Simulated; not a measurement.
Geometry (Å), basis cc-pVQZ:
```xyz
6

C     -0.30533    -1.70729     0.02203
C      0.49587    -0.60667    -0.00021
C     -0.03560     0.72219    -0.00713
H      0.36628    -2.59456     0.02244
H      1.59772    -0.59297    -0.01500
N     -0.41337     1.81974    -0.01366
```

Output of a run of the program:

```
WARN dft: RAYON_NUM_THREADS=4 ignored (pool sized by the plan → 4); use --threads N
Functional definition: HF
integrals: 0.25 GiB planned
338 factors; integrals over basis functions are off by at most 4.2e0 eV
mean field: 0.65 GiB planned
mean field evaluation 1: about -4601.4147 eV, gradient 3.1e1 eV
mean field evaluation 2: about -4603.1348 eV, gradient 2.3e1 eV
mean field evaluation 4: about -4604.3144 eV, gradient 2.0e0 eV
mean field evaluation 8: about -4604.3318 eV, gradient 2.2e-6 eV
mean field -4604.33179061 eV, -169.2060723768 hartree, gradient 2.2e-6 eV, S^2 0.000000; 0 other end points of the search recorded, 0 dependent functions left out
4 core orbitals not correlated
638 factors; their error is unknown
reference -4604.33179061 eV, -169.2060723768 hartree; 10, 10 occupied and 266, 266 virtual orbitals, 638 factors
second order -19.06172935 eV of doubles, -0.00000000 eV of singles
Total energy: -4623.39351996 eV, -169.9065780099 hartree
```

Q: Write an input that produces this run.

A: This is not unique; one that fits is 
```yaml
crystal:
  periodic: [false, false, false]
  atoms:
    - {symbol: C, position_ang: [-0.30533261, -1.70728978, 0.02202826]}
    - {symbol: C, position_ang: [0.49586612, -0.60667486, -0.00020802]}
    - {symbol: C, position_ang: [-0.03560035, 0.72219420, -0.00712747]}
    - {symbol: H, position_ang: [0.36628103, -2.59455723, 0.02243663]}
    - {symbol: H, position_ang: [1.59772456, -0.59297275, -0.01500254]}
    - {symbol: N, position_ang: [-0.41337207, 1.81973609, -0.01365582]}
basis:
  gaussian:
    orbitals: cc-pVQZ
    fitting: {mean_field: def2-universal-jkfit, correlation: cc-pVQZ-RIFIT.json}
total_charge: -1
magnetization: {spin_polarized: false}
correlation: {method: mp2, electrons: outside_noble_gas}
``` A basis named .json is the Basis Set Exchange file of that set.

Keys are those of the program.
